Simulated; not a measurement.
# Molecular dynamics of AlClH5N

Input file:

```yaml
crystal:
  periodic: [false, false, false]
  atoms:
    - { symbol: Al, position_ang: [0.051623, -0.290289, 0.145908] }
    - { symbol: "N", position_ang: [0.06829, -0.036543, 2.017584] }
    - { symbol: H, position_ang: [-0.760336, 0.227901, 2.546847] }
    - { symbol: H, position_ang: [0.9003, 0.308763, 2.492494] }
    - { symbol: Cl, position_ang: [1.84703, 0.30517, -0.803702] }
    - { symbol: H, position_ang: [-1.340619, -0.218153, -0.591643] }
    - { symbol: H, position_ang: [0.299948, -1.978107, 0.763262] }
    - { symbol: H, position_ang: [0.212264, -1.391042, 1.560651] }
basis:
  gaussian: { orbitals: def2-SVP }
hamiltonian:
  xc: pbe0
md:
  timestep: 0.5
  n_steps: 200
  ensemble: nve
  temperature: 300.0
  initial_velocities: maxwell_boltzmann
  seed: 5033
```

Run as:

```bash
$ dft run input.yaml --threads 1 --pin off --max-ram 2048MiB --backend cpu --events-out ev --progress --plain --runs-dir out
```

It starts at the highest image of a converged band, a first-order saddle point between two minima.

Output, in part (one step line in 7, the closing report, with atoms numbered from 0):

```
md step     0: t =     0.00 fs  T =   300.0 K  F+E_penalty+E_count = -20676.14981965 eV  E_kin = 0.232668 eV  conserved = -20675.91715165 eV  (24 SCF iters)
md step     7: t =     3.50 fs  T =   217.0 K  F+E_penalty+E_count = -20676.08479910 eV  E_kin = 0.168330 eV  conserved = -20675.91646928 eV  (23 SCF iters)
md step    14: t =     7.00 fs  T =   199.9 K  F+E_penalty+E_count = -20676.07141218 eV  E_kin = 0.155061 eV  conserved = -20675.91635157 eV  (23 SCF iters)
md step    21: t =    10.50 fs  T =   173.6 K  F+E_penalty+E_count = -20676.05117026 eV  E_kin = 0.134640 eV  conserved = -20675.91652993 eV  (23 SCF iters)
md step    28: t =    14.00 fs  T =   165.5 K  F+E_penalty+E_count = -20676.04514974 eV  E_kin = 0.128391 eV  conserved = -20675.91675880 eV  (28 SCF iters)
md step    35: t =    17.50 fs  T =   215.7 K  F+E_penalty+E_count = -20676.08405467 eV  E_kin = 0.167303 eV  conserved = -20675.91675187 eV  (28 SCF iters)
md step    42: t =    21.00 fs  T =   347.5 K  F+E_penalty+E_count = -20676.18623901 eV  E_kin = 0.269488 eV  conserved = -20675.91675084 eV  (23 SCF iters)
md step    49: t =    24.50 fs  T =   530.7 K  F+E_penalty+E_count = -20676.32807945 eV  E_kin = 0.411610 eV  conserved = -20675.91646947 eV  (28 SCF iters)
md step    56: t =    28.00 fs  T =   736.0 K  F+E_penalty+E_count = -20676.48729619 eV  E_kin = 0.570825 eV  conserved = -20675.91647152 eV  (28 SCF iters)
md step    63: t =    31.50 fs  T =   839.6 K  F+E_penalty+E_count = -20676.56775959 eV  E_kin = 0.651190 eV  conserved = -20675.91656961 eV  (28 SCF iters)
md step    70: t =    35.00 fs  T =   817.2 K  F+E_penalty+E_count = -20676.55024254 eV  E_kin = 0.633802 eV  conserved = -20675.91644018 eV  (23 SCF iters)
md step    77: t =    38.50 fs  T =   744.5 K  F+E_penalty+E_count = -20676.49372346 eV  E_kin = 0.577404 eV  conserved = -20675.91631980 eV  (23 SCF iters)
md step    84: t =    42.00 fs  T =   810.3 K  F+E_penalty+E_count = -20676.54595555 eV  E_kin = 0.628455 eV  conserved = -20675.91750089 eV  (25 SCF iters)
md step    91: t =    45.50 fs  T =   930.8 K  F+E_penalty+E_count = -20676.63967254 eV  E_kin = 0.721890 eV  conserved = -20675.91778282 eV  (26 SCF iters)
md step    98: t =    49.00 fs  T =   975.7 K  F+E_penalty+E_count = -20676.67461887 eV  E_kin = 0.756691 eV  conserved = -20675.91792758 eV  (26 SCF iters)
md step   105: t =    52.50 fs  T =   905.1 K  F+E_penalty+E_count = -20676.61948257 eV  E_kin = 0.701947 eV  conserved = -20675.91753590 eV  (26 SCF iters)
md step   112: t =    56.00 fs  T =   817.5 K  F+E_penalty+E_count = -20676.55094759 eV  E_kin = 0.634054 eV  conserved = -20675.91689324 eV  (25 SCF iters)
md step   119: t =    59.50 fs  T =   791.7 K  F+E_penalty+E_count = -20676.53127775 eV  E_kin = 0.613976 eV  conserved = -20675.91730183 eV  (26 SCF iters)
md step   126: t =    63.00 fs  T =   822.1 K  F+E_penalty+E_count = -20676.55429764 eV  E_kin = 0.637552 eV  conserved = -20675.91674610 eV  (23 SCF iters)
md step   133: t =    66.50 fs  T =   869.9 K  F+E_penalty+E_count = -20676.59090175 eV  E_kin = 0.674661 eV  conserved = -20675.91624055 eV  (27 SCF iters)
md step   140: t =    70.00 fs  T =   860.3 K  F+E_penalty+E_count = -20676.58322775 eV  E_kin = 0.667252 eV  conserved = -20675.91597577 eV  (21 SCF iters)
md step   147: t =    73.50 fs  T =   813.2 K  F+E_penalty+E_count = -20676.54660921 eV  E_kin = 0.630681 eV  conserved = -20675.91592858 eV  (27 SCF iters)
md step   154: t =    77.00 fs  T =   738.8 K  F+E_penalty+E_count = -20676.48940616 eV  E_kin = 0.572973 eV  conserved = -20675.91643332 eV  (26 SCF iters)
md step   161: t =    80.50 fs  T =   736.8 K  F+E_penalty+E_count = -20676.48825313 eV  E_kin = 0.571467 eV  conserved = -20675.91678581 eV  (26 SCF iters)
md step   168: t =    84.00 fs  T =   789.5 K  F+E_penalty+E_count = -20676.52893423 eV  E_kin = 0.612271 eV  conserved = -20675.91666349 eV  (27 SCF iters)
md step   175: t =    87.50 fs  T =   849.1 K  F+E_penalty+E_count = -20676.57599502 eV  E_kin = 0.658496 eV  conserved = -20675.91749856 eV  (27 SCF iters)
md step   182: t =    91.00 fs  T =   841.8 K  F+E_penalty+E_count = -20676.57049921 eV  E_kin = 0.652834 eV  conserved = -20675.91766531 eV  (28 SCF iters)
md step   189: t =    94.50 fs  T =   794.4 K  F+E_penalty+E_count = -20676.53401522 eV  E_kin = 0.616116 eV  conserved = -20675.91789923 eV  (27 SCF iters)
md step   196: t =    98.00 fs  T =   759.0 K  F+E_penalty+E_count = -20676.50621586 eV  E_kin = 0.588616 eV  conserved = -20675.91759943 eV  (23 SCF iters)
md step   200: t =   100.00 fs  T =   739.3 K  F+E_penalty+E_count = -20676.48967465 eV  E_kin = 0.573385 eV  conserved = -20675.91628947 eV  (25 SCF iters)
Total energy: -20676.48970821 eV, -759.8469817486 hartree
Atom 0 at     0.064646    -0.177537     0.268766 Å, force    -0.503306     1.199863     1.787559 eV/Å
Atom 1 at    -0.078107     0.411190     2.027727 Å, force    -0.525672    -0.732038    -1.904875 eV/Å
Atom 2 at    -1.006453     0.570144     2.420537 Å, force     0.131209    -0.235172    -0.088442 eV/Å
Atom 3 at     0.571445     0.981577     2.535044 Å, force     0.584953     0.193269     0.186349 eV/Å
Atom 4 at     1.820472     0.269401    -0.793493 Å, force     0.118940    -0.191297    -0.005194 eV/Å
Atom 5 at    -1.273063    -0.618790    -0.449713 Å, force     0.193323    -0.234872     0.024981 eV/Å
Atom 6 at     1.869124    -5.582471    -0.717255 Å, force    -0.186207    -1.527411    -0.170288 eV/Å
Atom 7 at     1.770245    -6.382851    -0.805576 Å, force     0.186759     1.527658     0.169910 eV/Å
Dipole moment:    -0.210369     0.004818     0.305787 e Å
```

The run went to its last step. The conserved energy stayed within 0.2 meV per atom of its start (net change 0.11 meV per atom), so the integration is sound. The kinetic energy rose, since the run started high on the potential surface and went downhill. It ends in pieces (AlClH3N + H2), so much of that is their flight and rotation, not heat. A run of 0.1 ps of so small a system gives no equilibrium averages. The orbitals stay closed-shell, which can raise the energy where a bond breaks towards radicals; this wasn't checked here.

Between its relaxed ends the band would form Al1–H7, N2–H8 and break H7–H8. These pairs go: Al1–H7 1.81 → 5.78 Å, N2–H8 1.44 → 7.59 Å, H7–H8 0.99 → 0.81 Å. In the last frame they stand as before the step (other bonds may differ from the relaxed reactants and products). Also parted: Al1–H8 1.80 → 6.52 Å. It ends as AlClH3N + H2. Pairs count as bonded within 1.25 times the sum of covalent radii (0.12 Å more for H–H).

Last frame:

```xyz
8
Properties=species:S:1:pos:R:3
Al 0.065 -0.177 0.269
N -0.078 0.411 2.028
H -1.006 0.570 2.421
H 0.571 0.982 2.535
Cl 1.821 0.269 -0.793
H -1.273 -0.619 -0.450
H 1.869 -5.582 -0.717
H 1.770 -6.383 -0.806
```

Time of the run: 7.3 min on 1 thread of Arm Neoverse V2 (shared host), peak memory 0.13 GiB.
